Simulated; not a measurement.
Geometry (Å), basis def2-TZVPP:
```xyz
4

Si     0.08513     0.08333     0.08369
H     -0.93941    -0.90765     0.67752
H     -0.91389     0.68124    -0.93063
H      0.66154    -0.94025    -0.91850
```

Output of a run of the program:

```
Functional definition: HF
integrals: 0.01 GiB planned
182 factors; integrals over basis functions are off by at most 1.2e0 eV
213 factors; integrals over basis functions are off by at most 7.1e-1 eV
mean field: 0.09 GiB planned
mean field evaluation 1: about -7908.0476 eV, gradient 1.0e1 eV
mean field evaluation 2: about -7908.6158 eV, gradient 3.2e0 eV
mean field evaluation 4: about -7908.6930 eV, gradient 2.2e-1 eV
mean field -7908.69355780 eV, -290.6391275440 hartree, gradient 4.7e-7 eV, S^2 0.000000; 0 other end points of the search recorded, 0 dependent functions left out
5 core orbitals not correlated
reference -7908.69355780 eV, -290.6391275440 hartree; 4, 4 occupied and 75, 75 virtual orbitals, 213 factors
second order -4.12040388 eV of doubles, -0.00000000 eV of singles
Total energy: -7912.81396167 eV, -290.7905495936 hartree
```

Problem. Write an input that produces this run.

Solution. This is not unique; one that fits is 
```yaml
crystal:
  periodic: [false, false, false]
  atoms:
    - {symbol: Si, position_ang: [0.08512521, 0.08333339, 0.08368655]}
    - {symbol: H, position_ang: [-0.93940997, -0.90765273, 0.67751647]}
    - {symbol: H, position_ang: [-0.91388705, 0.68123940, -0.93063229]}
    - {symbol: H, position_ang: [0.66154409, -0.94025419, -0.91849584]}
basis:
  gaussian:
    orbitals: def2-TZVPP
    fitting: {mean_field: def2-universal-jkfit, correlation: def2-TZVPP-RIFIT.json}
total_charge: -1
magnetization: {spin_polarized: false}
correlation: {method: mp2, electrons: outside_noble_gas}
``` A basis named .json is the Basis Set Exchange file of that set.

Keys are those of the program.
